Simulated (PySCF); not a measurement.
Isomers of C3H3N3, one conformer each. Method: core-valence-separated Tamm–Dancoff BHandHLYP/aug-pcX-1 (pcseg-1 on H) in PySCF, non-relativistic, gas phase, PBE0-D3(BJ)/def2-SVP geometry. BHandHLYP without relativity tends to put these K edges a few eV too low, so spacings mean more than positions.

P. `c1cnncn1`
Q. `c1ncncn1`

Main lines, eV (oscillator strength):
1. C K: 283.0 (0.059), 283.2 (0.067), 283.6 (0.072), 287.1 (0.019), 287.5 (0.021); N K: 396.2 (0.060), 396.3 (0.063), 396.6 (0.067)
2. C K: 283.5 (0.225), 288.4 (0.065); N K: 396.6 (0.175)
Listed: the first five lines at most of each edge with a tenth or more of its strongest line's intensity; roots within 0.03 eV on the same or equivalent atoms are summed. Only the lowest roots were sought, and the top ones are left out.

Question: Which spectrum belongs to which isomer?

Answer: 1 = P, 2 = Q.
- P: first C line listed at 283.0 eV, hole on the aromatic CH next to a ring nitrogen (1s→π*); first N line listed at 396.2 eV, hole on the pyridine-type nitrogen (1s→π*).
- Q: first C line listed at 283.5 eV, hole on the aromatic CH next to a ring nitrogen (1s→π*); first N line listed at 396.6 eV, hole on the pyridine-type nitrogen (1s→π*).

Question: What are the ground-state energies of the isomers at BHandHLYP/aug-pcX-1 (pcseg-1 on H), relative to the lowest?

Answer: P 125.6, Q 0.0 kJ/mol (electronic energies on these geometries, no dispersion or zero-point terms).

Timing: of two timed runs behind this (inputs of 9 atoms), the shorter took 10 s of wall time and the longer 20 s, on one thread of AMD EPYC 7B13 (where recorded). Some hosts were shared with other jobs.
